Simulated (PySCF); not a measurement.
Two-dimensional NMR puzzle

Compound of formula C3HNO. Correlations simulated from computed shifts and couplings:

HSQC (one-bond C–H):
```
  δH   δC  ¹J(C,H) (Hz)
3.51  6.7           190
```

HMBC (two and three bonds, |J| ≥ 2.5 Hz):
```
  δH  δC [abs. J in Hz]
3.51       109.7 [11.9]
```

Carbons without hydrogens: δ 200.0, 109.7.

[PySCF 2.14.0 with density-fitted response routines: GIAO PBE0/pcSseg-1 shieldings; B3LYP/pcJ-1 coupling constants; structure optimised with GFN2-xTB; no relativistic terms; isolated molecule; a single conformation]

Scale: ¹H, ¹³C vs TMS (reference shieldings calculated alike).

Exchangeable hydrogens are left out of these lists, and C,H couplings along chains are those of one rotamer, so weak HMBC peaks may be missing or extra.

Problem. Which molecule is this?

Solution. `N#CC=C=O`.

Mapped SMILES: `[N:1]#[C:2][CH:3]=[C:4]=[O:5]` (H(Xn): hydrogen on atom n).

δC 200.0 is C4, a central carbon of a ketene. δC 109.7 is C2, a nitrile carbon. δC 6.7 is C3, a terminal carbon of a ketene (δH 3.51). HMBC from δH 3.51 reaches the proton-free carbon C2.

Shifts are as computed. Against solution values, carbons near 30 ppm lie about +3 ppm off and those near 130 ppm about +5 ppm. Of 1211 compounds with measured shifts, 218 miss one by over three times the rms of a fit or turn the order of signals round; such compounds aren't used in these exercises.

Wall-clock times with 6 atoms in the input: PBE0/pcSseg-1 NMR shielding, 4.4 s; B3LYP/pcJ-1 indirect spin-spin coupling, 9.2 s. They ran on one thread (processor not recorded). The times give a sense of scale, and aren't a controlled comparison.
